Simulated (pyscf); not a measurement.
HO–SiH₂• + silane (SiH₄) → silanol (HO–SiH₃) + silyl (SiH₃•), a hydrogen abstraction (doublet surface; H–Si broken, H–Si formed). Single points on ωB97X-D3(BJ)/def2-SVP structures (PySCF, gas phase). MP2 and CC: frozen core, UHF for open shells. ΔMP2 is the change of the MP2 total energy from the triple- to the quadruple-zeta basis. Energies in kcal/mol from the separated reactants.

Small-basis levels: PySCF, no dispersion term, spherical d functions. AM1 to PM7: differences of heats of formation from MOPAC, which are fitted to 298 K values and so differ in kind from electronic energies by zero-point and thermal terms. GFN2-xTB: tblite. Open shells are spin-unrestricted. 

```json
[
 {"level": "HF/STO-3G", "barrier": "[?]", "reaction energy": "+2.5"},
 {"level": "HF/3-21G", "barrier": "14.4", "reaction energy": "-4.0"},
 {"level": "MP2/6-31G*", "barrier": "16.3", "reaction energy": "-1.9"},
 {"level": "PBE/6-31G*", "barrier": "5.6", "reaction energy": "+0.5"},
 {"level": "B3LYP/STO-3G", "barrier": "16.0", "reaction energy": "+9.6"},
 {"level": "B3LYP/3-21G", "barrier": "[?]", "reaction energy": "+0.7"},
 {"level": "B3LYP/LANL2DZ", "barrier": "10.7", "reaction energy": "+1.6"},
 {"level": "M06-2X/6-31G*", "barrier": "9.0", "reaction energy": "-1.5"},
 {"level": "B3LYP/6-311+G**", "barrier": "10.2", "reaction energy": "+0.2"},
 {"level": "B3LYP/def2-SVP", "barrier": "9.0", "reaction energy": "+0.1"},
 {"level": "GFN2-xTB", "barrier": "5.9", "reaction energy": "-3.9"},
 {"level": "AM1", "barrier": "6.5", "reaction energy": "+4.3"},
 {"level": "CCSD(T)/def2-TZVPP + ΔMP2(QZVPP)", "barrier": "[?]", "reaction energy": "-1.2"}
]
```

Q: Complete the blanks.

A: 
- HF/STO-3G, barrier: 25.3
- B3LYP/3-21G, barrier: 6.1
- CCSD(T)/def2-TZVPP + ΔMP2(QZVPP), barrier: 11.3

Against the last row the barrier runs from -5.7 (PBE/6-31G*) to +14.0 kcal/mol (HF/STO-3G); B3LYP/LANL2DZ happens to lie closest here (0.6 kcal/mol apart). CCSD(T)/def2-TZVPP + ΔMP2(QZVPP) has limits of its own. This is the saddle that the search found; another between the same sides may lie lower. The angle at the transferred H is 142°. The CCSD(T) − MP2 part came from the unnamed code, without density fitting, on the same reference.
